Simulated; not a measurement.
## What a trial cell of LiNbSe2 relaxes into

Computed with DFT PBE, scalar-relativistic, plane waves, PAW. Cutoff 420 eV, Γ-centred k mesh, Gaussian smearing, no spin polarisation in the final step.

This is the end of a relaxation of cell and atoms.

```
CELL_PARAMETERS angstrom
1.61546 -9.95882 0.00000
1.61546 9.95882 0.00000
0.00000 0.00000 4.91800
ATOMIC_POSITIONS crystal
Li 0.95464 0.04536 0.75000
Li 0.04536 0.95464 0.25000
Nb 0.71526 0.28474 0.75000
Nb 0.28474 0.71526 0.25000
Se 0.57352 0.42648 0.75000
Se 0.42648 0.57352 0.25000
Se 0.31773 0.68227 0.75000
Se 0.68227 0.31773 0.25000
```

The zero of energy is the elements' standard structures at the same level; no fitted shifts are applied.

Problem. What space group does it have?

Solution. Cmcm (No. 63). Conventional cell: a = 3.231 Å, b = 19.918 Å, c = 4.918 Å. Li is coordinated by 6 Se at 2.87–3.00 Å, 4 Li at 3.05–3.23 Å and 2 Se at 3.17 Å; around Nb lie 4 Se at 2.55–2.60 Å, 1 Se at 2.82 Å and 6 Nb at 3.23–3.25 Å; Se on Wyckoff site c (2 atoms of the primitive cell) has 1 Nb at 2.82 Å, 6 Li at 2.87–3.00 Å and 4 Se at 3.23–3.28 Å; around Se on Wyckoff site c (2 atoms of the primitive cell) lie 4 Nb at 2.55–2.60 Å, 2 Li at 3.17 Å and 4 Se at 3.23–3.28 Å.

Problem. How far does it lie from the elements in energy?

Solution. -0.68 eV/atom.

Problem. Is it a metal?

Solution. Yes, bands cross the Fermi level on the 12×12×8 mesh.

The final run used a 12×12×8 mesh on its 8-atom cell and 0.10 eV smearing. For metals, differences of a few meV/atom aren't resolved. The cell came from a trial start, so LiNbSe2 may not exist in this structure.

Cost: 4 runs of about 22 core-minutes in all, on Arm Neoverse V1 (shared hosts).